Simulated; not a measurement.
`CC(N)(F)F` + H₂ → `CC(N)F` + H–F at 400 K and 1 bar (hydrogenolysis of a C–F bond).

Gas-phase electronic energies from the program, PBE0-D4/def2-TZVP geometries. CBS: MP2 limit from def2 TZ/QZ plus the TZ coupled-cluster correction, frozen cores. This one scheme is used for every species. Each species was taken in one conformer, which may not be the lowest.

| species | CCSD(T)/CBS energy (Eh) | H − E (kJ/mol) | S (J/(mol·K)) |
| --- | --- | --- | --- |
| `CC(N)(F)F` | -333.41609 | 229.7 | 333.9 |
| H₂ | -1.17544 | 38.0 | 139.0 |
| `CC(N)F` | -234.21706 | 248.9 | 313.4 |
| H–F | -100.39570 | 36.5 | 182.2 |

H − E and S are ideal-gas, rigid-rotor, harmonic terms from PBE0-D4/def2-TZVP, for one conformer and one mirror image of each species. For small species the MP2-based limit differs from directly extrapolated CCSD(T) by up to some mEh (0.8 for H₂); such offsets cancel only in part. 1 Eh = 2625.50 kJ/mol, R = 8.31446 J/(mol·K).

Q: By hand: ΔE, ΔH, ΔS and ΔG.

A: ΔE = (-234.21706) + (-100.39570) − (-333.41609) − (-1.17544) = -0.02123 Eh = -55.7 kJ/mol. Δ(H − E) = 248.9 + 36.5 − 229.7 − 38.0 = 17.7, so ΔH = -38.0 kJ/mol. ΔS = 313.4 + 182.2 − 333.9 − 139.0 = 22.7 J/(mol·K). ΔG = -38.0 − 400 × (22.7)/1000 = -47.1 kJ/mol.

Q: By hand: the equilibrium constant, and the temperature at which ΔG would vanish if ΔH and ΔS stayed fixed.

A: log₁₀ K = −ΔG/(RT ln 10) = 6.2. ΔH and −TΔS have one sign here, so there is no such temperature.

ΔH outweighs TΔS. A doubt of 5 kJ/mol in ΔE shifts log₁₀ K by 0.7 here. Other conformers and mirror images would add mixing entropy, several J/(mol·K) or more a flexible species. These are equilibria of isolated gas molecules and say nothing of rates. Largest T1 diagnostic: 0.011 (customary marks: 0.02 for closed shells, 0.045 for open ones).

Wall times of runs on species here (2 to 10 atoms): PBE0-D4/def2-TZVP relaxation (4 runs), 0.15 to 20 s each; PBE0-D4/def2-TZVP vibrational analysis (4 runs), 0.15 s to 1.9 min each. They ran on 2 to 4 threads of Arm Neoverse V2 or Intel Xeon 6975P-C (where recorded). Some hosts were shared with other jobs. The program was a development build.
